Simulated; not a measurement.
Input for the program: R-PBE0/def2-TZVPPD on SiH4 (SMILES [SiH4]) with ghost functions, monomers drawn apart or pushed together. Files ending in .json are basis or fitting sets from the Basis Set Exchange.

Input:
```yaml
crystal:
  periodic: [false, false, false]
  atoms:
    - {symbol: Si, position_ang: [-0.17894057, -0.14022198, 0.27364835]}
    - {symbol: H, position_ang: [-1.13385649, -0.88963971, 1.11926127]}
    - {symbol: H, position_ang: [-0.32352434, 1.31513495, 0.49873643]}
    - {symbol: H, position_ang: [-0.51249443, -0.41717437, -1.14717978]}
    - {symbol: H, position_ang: [1.20733477, -0.58065471, 0.52665788]}
basis:
  gaussian:
    orbitals: def2-TZVPPD.json
    ghost_atoms:
      - {symbol: C, position_ang: [-0.21927580, -0.38923195, 4.52518424]}
      - {symbol: O, position_ang: [0.46473891, 0.50743902, 3.65786653]}
      - {symbol: H, position_ang: [-0.10443578, -0.10584743, 5.57623786]}
      - {symbol: H, position_ang: [0.23015795, -1.36998424, 4.37926335]}
      - {symbol: H, position_ang: [-1.28524702, -0.45803937, 4.28575380]}
      - {symbol: H, position_ang: [0.08550766, 1.38663734, 3.75532917]}
hamiltonian:
  xc: {name: PBE0}
scf: {lower_state_search: off}
```

Program output:

```
WARN dft: RAYON_NUM_THREADS=1 ignored (pool sized by the plan → 1); use --threads N
Functional definition: PBE0
these checks for a lower state are left out or cut short: stability, starts, cluster_reference, orbital_swaps, neighbouring_geometries, increment
integrals: 0.15 GiB planned
1104 factors; their error is unknown
mean field: 1.35 GiB planned
mean field evaluation 1: about -7938.8074 eV, gradient 9.0e0 eV
mean field evaluation 2: about -7939.0363 eV, gradient 4.0e0 eV
mean field evaluation 4: about -7939.0841 eV, gradient 8.6e-2 eV
mean field evaluation 8: about -7939.0989 eV, gradient 1.4e-4 eV
mean field -7939.09889059 eV, -291.7565029146 hartree, gradient 8.3e-6 eV, S^2 0.000000; 0 other end points of the search recorded, 0 dependent functions left out
reference -7939.09891923 eV, -291.7565039670 hartree; 9, 9 occupied and 252, 252 virtual orbitals, 1104 factors
Total energy: -7939.09891923 eV, -291.7565039670 hartree
Checks for a lower state left out: stability, starts, cluster_reference, orbital_swaps, neighbouring_geometries, increment
```

The run converged.

Cost: roughly 2.6 core-seconds.
